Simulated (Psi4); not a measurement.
# C2F4 (tetrafluoroethylene) at DLPNO-MP2/def2-SVP (density fitting, density fitting for correlation, pno convergence very_tight, sweep point 4)

Aim: the energy change on altering one bond length of C2F4 (tetrafluoroethylene) at DLPNO-MP2/def2-SVP (density fitting, density fitting for correlation, pno convergence very_tight, sweep point 4), from 2 runs. 

Program for the calculation: Psi4 1.11.

## Step 1: The molecule

The species is C2F4 (6 atoms), meant as a singlet with charge 0. SMILES: `FC(F)=C(F)F`. The coordinates come from a PBE0-D4/def2-TZVP relaxation.

Bond lengths: F1–C2 1.310 Å, C2–F3 1.310 Å, C2–C4 1.320 Å, C4–F5 1.310 Å, C4–F6 1.310 Å. Angles: F1–C2–F3 113.3°, F1–C2–C4 123.4°, F3–C2–C4 123.4°, C2–C4–F5 123.4°, C2–C4–F6 123.4°, F5–C4–F6 113.3°.

## Step 2: A single-point energy at DLPNO-MP2/def2-SVP (density fitting, density fitting for correlation, pno convergence very_tight, sweep point 4)

The input, input.dat:

```
memory 1600 MB

molecule system {
  0 1
  F      2.20946778    -2.14389429    -1.33792610
  C      0.38266954    -1.20980266     0.04856596
  F     -0.63778257    -2.87351755     1.57281905
  C     -0.35602440     1.16936253    -0.07766774
  F      0.66423873     2.83326638    -1.60173186
  F     -2.18301162     2.10345415     1.30882431
  units bohr
  symmetry c1
}

set {
  basis def2-SVP
  puream true
  scf_type df
  num_frozen_docc 6
  pno_convergence very_tight
}

E = energy("dlpno-mp2")
```

Command:

```
$ psi4 input.dat output.dat -n 1
```

output.dat:

```text
[...]
  Running in c1 symmetry.
[...]
  Nuclear repulsion =  245.555220822946922
[...]
  Multiplicity = 1
[...]
  Nalpha       = 24
  Nbeta        = 24
[...]
    Number of basis functions: 84
[...]
   @DF-RHF iter   1:  -472.96035156793926   -4.11879e-01   5.28586e-03 ADIIS/DIIS
[...]
    Orbital Energies [Eh]
    ---------------------
    Doubly Occupied:
       1A    -26.361665     2A    -26.361557     3A    -26.361512
       4A    -26.361460     5A    -11.450881     6A    -11.449153
       7A     -1.713655     8A     -1.697137     9A     -1.647346
      10A     -1.635613    11A     -1.096741    12A     -0.917208
      13A     -0.872632    14A     -0.850073    15A     -0.811849
      16A     -0.798163    17A     -0.769350    18A     -0.743174
      19A     -0.719717    20A     -0.713580    21A     -0.698636
      22A     -0.682426    23A     -0.679562    24A     -0.404613
[...]
  @DF-RHF Final Energy:  -473.03700777671639
   => Energetics <=
    Nuclear Repulsion Energy =            245.5552208229469215
    One-Electron Energy =               -1145.5890464532383248
    Two-Electron Energy =                 426.9968178535750098
    Total Energy =                       -473.0370077767163934
[...]
 Multipole Moments:
 ------------------------------------------------------------------------------------
     Multipole            Electronic (a.u.)      Nuclear  (a.u.)        Total (a.u.)
 ------------------------------------------------------------------------------------
 L = 1.  Multiply by 2.5417464519 to convert [e a0] to [Debye]
 Dipole X            :          0.0001515            0.0000453            0.0001968
 Dipole Y            :         -0.0000782           -0.0000226           -0.0001009
 Dipole Z            :         -0.0001146           -0.0000226           -0.0001373
 Magnitude           :                                                    0.0002603
[...]
  @LMP2 iter   5:  -0.979149897690 -6.463e-07  6.548e-07
[...]
```

Wall time 6.3 s (1 thread of Intel Xeon Platinum 8259CL at 2.50GHz (Skylake/Cascade Lake), shared host); peak memory 0.47 GiB.

## Step 3: The distorted shape at the same level

The input, c2f4.dat:

```
memory 1.6 GB

molecule mol {
  0 1
  F      1.69936645    -2.97579708    -0.57593750
  C     -0.12743179    -2.04170546     0.81055456
  F     -1.14788390    -3.70542034     2.33480765
  C     -0.86612573     0.33745973     0.68432085
  F      0.66423873     2.83326638    -1.60173186
  F     -2.69311295     1.27155136     2.07081291
  units bohr
  symmetry c1
}

set {
  basis           def2-SVP
  puream          true
  scf_type        df
  num_frozen_docc 6
  pno_convergence very_tight
}

energy_value = energy('dlpno-mp2')
print_variables()
```

Command:

```
$ psi4 -i c2f4.dat -o c2f4.out -n 1
```

c2f4.out:

```text
[...]
  Running in c1 symmetry.
[...]
  Nuclear repulsion =  227.884536253423875
[...]
  Multiplicity = 1
[...]
  Nalpha       = 24
  Nbeta        = 24
[...]
    Number of basis functions: 84
[...]
   @DF-RHF iter   1:  -472.71978801950462   -8.82026e-01   6.96886e-03 ADIIS/DIIS
[...]
    Orbital Energies [Eh]
    ---------------------
    Doubly Occupied:
       1A    -26.405955     2A    -26.404316     3A    -26.391701
       4A    -26.283535     5A    -11.510680     6A    -11.495547
       7A     -1.742473     8A     -1.706135     9A     -1.674955
      10A     -1.467030    11A     -1.131470    12A     -0.937014
      13A     -0.876498    14A     -0.858792    15A     -0.831707
      16A     -0.784847    17A     -0.772496    18A     -0.746885
      19A     -0.742845    20A     -0.719781    21A     -0.612897
      22A     -0.609014    23A     -0.559974    24A     -0.458562
[...]
  @DF-RHF Final Energy:  -472.88199937557863
   => Energetics <=
    Nuclear Repulsion Energy =            227.8845362534238745
    One-Electron Energy =               -1110.0828538311930060
    Two-Electron Energy =                 409.3163182021904731
    Total Energy =                       -472.8819993755786300
[...]
 Multipole Moments:
 ------------------------------------------------------------------------------------
     Multipole            Electronic (a.u.)      Nuclear  (a.u.)        Total (a.u.)
 ------------------------------------------------------------------------------------
 L = 1.  Multiply by 2.5417464519 to convert [e a0] to [Debye]
 Dipole X            :         -0.2651279           -0.0610730           -0.3262009
 Dipole Y            :         -0.7566643           -0.0996979           -0.8563622
 Dipole Z            :          0.5073361            0.0912758            0.5986119
 Magnitude           :                                                    1.0945773
[...]
  @LMP2 iter   6:  -1.014026011129 -9.113e-08  5.129e-07
[...]
```

It took 6.6 s on 1 thread of Intel Xeon Platinum 8259CL at 2.50GHz (Skylake/Cascade Lake), shared host; peak memory 0.46 GiB.

## Step 4: Results

At DLPNO-MP2/def2-SVP (density fitting, density fitting for correlation, pno convergence very_tight, sweep point 4), 6 core orbitals frozen:

```
                                                         quantity          value
                                        first shape: total energy  -474.01616 Eh
                 first shape: HOMO energy (Hartree–Fock orbitals)      -11.01 eV
                 first shape: LUMO energy (Hartree–Fock orbitals)        5.08 eV
               first shape: HOMO–LUMO gap (Hartree–Fock orbitals)       16.09 eV
         first shape: correlation energy (6 core orbitals frozen)     -979.2 mEh
                                    distorted shape: total energy  -473.89603 Eh
             distorted shape: HOMO energy (Hartree–Fock orbitals)      -12.48 eV
             distorted shape: LUMO energy (Hartree–Fock orbitals)        0.30 eV
           distorted shape: HOMO–LUMO gap (Hartree–Fock orbitals)       12.78 eV
     distorted shape: correlation energy (6 core orbitals frozen)    -1014.0 mEh
energy change with the C4–F5 bond stretched from 1.310 to 1.966 Å       3.269 eV
```

What this shows: With the C4–F5 bond stretched from 1.310 to 1.966 Å the energy rises by 3.27 eV (75 kcal/mol). The first shape isn't relaxed at this level, so the change isn't measured from a minimum.
